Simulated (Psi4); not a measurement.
# wB97X-V/6-31G(d) (spherical functions) run of C3H3NS (thiazole)

Aim: the vertical singlet–triplet gap of C3H3NS (thiazole) at wB97X-V/6-31G* (spherical functions), from 2 runs. 

Program for the calculation: Psi4 1.11.

## 1. Starting point

C3H3NS: 8 atoms, total charge 0, spin state singlet. SMILES: `c1cscn1`. The shape is that of a PBE0-D4/def2-TZVP optimisation.

Bond lengths: C1–C2 1.361 Å, C2–S3 1.704 Å, S3–C4 1.716 Å, C1–N5 1.363 Å, C4–N5 1.296 Å, C1–H6 1.082 Å, C2–H7 1.079 Å, C4–H8 1.082 Å. Some angles: C1–C2–S3 109.5°, C2–C1–N5 115.8°, C2–S3–C4 89.4°, S3–C4–N5 115.0°, C1–N5–C4 110.4°, C1–C2–H7 128.7°, S3–C2–H7 121.8°, C2–C1–H6 124.8°, N5–C1–H6 119.4°, S3–C4–H8 121.0°.

## 2. The energy at wB97X-V/6-31G(d) (spherical functions)

File c3h3ns.inp:

```
memory 1600 mb

molecule {
  0 1
  C     -0.315900     0.794600     0.466600
  C      0.996500     0.480400     0.288700
  S      1.117900    -0.982000    -0.578300
  C     -0.594400    -1.067400    -0.640100
  N     -1.212700    -0.085900    -0.061700
  H     -0.675700     1.673200     0.985500
  H      1.870300     1.021500     0.615600
  H     -1.093800    -1.891400    -1.132100
  symmetry c1
}

set {
  reference            rks
  puream               true
  e_convergence        1e-09
  d_convergence        1e-08
  scf_type             pk
  dft_radial_points    99
  dft_spherical_points 590
}

energy_value, wavefunction = energy("wb97x-v/6-31G*", return_wfn=True)
```

Command:

```bash
$ psi4 -n 1 c3h3ns.inp c3h3ns.out
```

c3h3ns.out:

```text
[...]
  Running in c1 symmetry.
[...]
  Nuclear repulsion =  206.486931293216486
[...]
  Multiplicity = 1
[...]
  Nalpha       = 22
  Nbeta        = 22
[...]
    Number of basis functions: 80
[...]
   @RKS iter   1:  -568.79571228584905   -1.23711e-01   5.82697e-03 ADIIS/DIIS
[...]
   @RKS iter  13:  -568.91500952795957   -3.63798e-12   8.75895e-09 DIIS
[...]
    Orbital Energies [Eh]
    ---------------------
    Doubly Occupied:
       1A    -88.897336     2A    -14.427350     3A    -10.343040
       4A    -10.313629     5A    -10.310730     6A     -8.080088
       7A     -6.035617     8A     -6.031530     9A     -6.028727
      10A     -1.106633    11A     -0.937957    12A     -0.876745
      13A     -0.715319    14A     -0.693607    15A     -0.628595
      16A     -0.536527    17A     -0.531352    18A     -0.523196
      19A     -0.470395    20A     -0.382752    21A     -0.376706
      22A     -0.346125
[...]
  @RKS Final Energy:  -568.91500952795957
   => Energetics <=
    Nuclear Repulsion Energy =            206.4869312932164860
    One-Electron Energy =               -1189.1748679712552530
    Two-Electron Energy =                 449.8461665374867380
    DFT Exchange-Correlation Energy =     -36.2467288611409302
    Empirical Dispersion Energy =           0.0000000000000000
    VV10 Nonlocal Energy =                  0.1734894737332441
    Total Energy =                       -568.9150095279596826
[...]
 Multipole Moments:
 ------------------------------------------------------------------------------------
     Multipole            Electronic (a.u.)      Nuclear  (a.u.)        Total (a.u.)
 ------------------------------------------------------------------------------------
 L = 1.  Multiply by 2.5417464519 to convert [e a0] to [Debye]
 Dipole X            :          1.1286153           -0.5362918            0.5923235
 Dipole Y            :         -1.7090468            1.7049247           -0.0041221
 Dipole Z            :         -1.0069398            1.0084070            0.0014672
 Magnitude           :                                                    0.5923396
[...]
```

Wall time 2.4 min (1 thread of Intel Xeon at 2.70GHz, shared host); peak memory 0.81 GiB.

## 3. The triplet, same level

File run.py:

```python
import psi4

psi4.set_memory('1600 MB')
psi4.set_num_threads(1)
psi4.set_output_file('psi4.out', False)

mol = psi4.geometry("""
0 3
C     -0.315900     0.794600     0.466600
C      0.996500     0.480400     0.288700
S      1.117900    -0.982000    -0.578300
C     -0.594400    -1.067400    -0.640100
N     -1.212700    -0.085900    -0.061700
H     -0.675700     1.673200     0.985500
H      1.870300     1.021500     0.615600
H     -1.093800    -1.891400    -1.132100
symmetry c1
no_reorient
no_com
""")

psi4.set_options({
    'basis': '6-31G*',
    'reference': 'uks',
    'puream': True,
    'e_convergence': 1e-09,
    'd_convergence': 1e-08,
    'scf_type': 'pk',
    'dft_radial_points': 99,
    'dft_spherical_points': 590,
    'maxiter': 100,
})

e, wfn = psi4.energy("wb97x-v", return_wfn=True)
print(f'wb97x-v energy: {e:.10f} Eh')
```

Command:

```bash
$ python run.py
```

psi4.out:

```text
[...]
  Running in c1 symmetry.
[...]
  Nuclear repulsion =  206.486931293216486
[...]
  Multiplicity = 3
[...]
  Nalpha       = 23
  Nbeta        = 21
[...]
    Number of basis functions: 80
[...]
   @UKS iter   1:  -568.63079783580793    4.12034e-02   6.03531e-03 DIIS/ADIIS
[...]
   @UKS iter  20:  -568.76460602903296   -5.79803e-12   8.04200e-09 DIIS
[...]
   @S^2 Observed:                2.023376318E+00
[...]
    Orbital Energies [Eh]
    ---------------------
    Alpha Occupied:
       1A    -88.876249     2A    -14.427555     3A    -10.342238
       4A    -10.331613     5A    -10.317750     6A     -8.060527
       7A     -6.016511     8A     -6.012103     9A     -6.009057
      10A     -1.118757    11A     -0.944006    12A     -0.900088
      13A     -0.729437    14A     -0.705729    15A     -0.640030
      16A     -0.558761    17A     -0.545975    18A     -0.526711
      19A     -0.474530    20A     -0.410117    21A     -0.395295
      22A     -0.376595    23A     -0.192507
    Alpha Virtual:
      24A      0.111756    25A      0.118386    26A      0.189398
[...]
  @UKS Final Energy:  -568.76460602903296
   => Energetics <=
    Nuclear Repulsion Energy =            206.4869312932164860
    One-Electron Energy =               -1189.0712188052220881
    Two-Electron Energy =                 449.9281781560298441
    DFT Exchange-Correlation Energy =     -36.2821661328187091
    Empirical Dispersion Energy =           0.0000000000000000
    VV10 Nonlocal Energy =                  0.1736694597615721
    Total Energy =                       -568.7646060290329615
[...]
 Multipole Moments:
 ------------------------------------------------------------------------------------
     Multipole            Electronic (a.u.)      Nuclear  (a.u.)        Total (a.u.)
 ------------------------------------------------------------------------------------
 L = 1.  Multiply by 2.5417464519 to convert [e a0] to [Debye]
 Dipole X            :        -18.5017694           18.9265520            0.4247827
 Dipole Y            :         27.2871528          -26.9558093            0.3313434
 Dipole Z            :         16.3084333          -16.1089704            0.1994629
 Magnitude           :                                                    0.5744686
[...]
```

On the terminal:

```text
wb97x-v energy: -568.7646060290 Eh
```

Run time: 3.7 min. Hardware: 1 thread of Intel Xeon at 2.70GHz, shared host; peak memory 0.81 GiB.

## 4. What came out

Level: wB97X-V/6-31G* (spherical functions).

```
                                        quantity          value
                           singlet: total energy  -568.91501 Eh
                          singlet: dipole moment         1.51 D
                            singlet: HOMO energy       -9.42 eV
                            singlet: LUMO energy        1.70 eV
                          singlet: HOMO–LUMO gap       11.12 eV
                           triplet: total energy  -568.76461 Eh
                          triplet: dipole moment         1.46 D
     triplet: HOMO energy (highest over α and β)       -5.24 eV
      triplet: LUMO energy (lowest over α and β)       -2.28 eV
                                   triplet: ⟨S²⟩          2.023
vertical energy of the triplet above the singlet       4.093 eV
```

What this shows: At this shape the triplet lies 4.09 eV (94 kcal/mol) above the singlet.
